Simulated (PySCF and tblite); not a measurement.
Results of a calculation; reference values are marked as such.
System: C₅H₁₁N, numbered as in [CH2:1]1[CH2:2][CH2:3][NH:4][CH2:5][CH2:6]1.

Motion: pyramidal inversion at N4. GFN2-xTB gives an electronic barrier of 6.9 kcal/mol and a reaction energy of 1.4 kcal/mol.

Question: What does PBE0/pcSseg-1 + D3(BJ) give on GFN2-xTB geometries?

Answer: A barrier of 4.2 kcal/mol, 2.7 below the tight-binding barrier (from unrounded values), a reaction energy of -0.8 kcal/mol and, with GFN2-xTB thermal terms, ΔG‡(298 K) = 2.9 kcal/mol and k = 4.7×10¹⁰ s⁻¹ (1 equivalent path).

Programs: tblite and PySCF.

Timing: the calculation behind this (17 atoms in its input) took 89 s of wall time on one thread of Arm Neoverse N1, with a peak memory of 0.76 GiB. The host was shared with other jobs, which can slow a run.
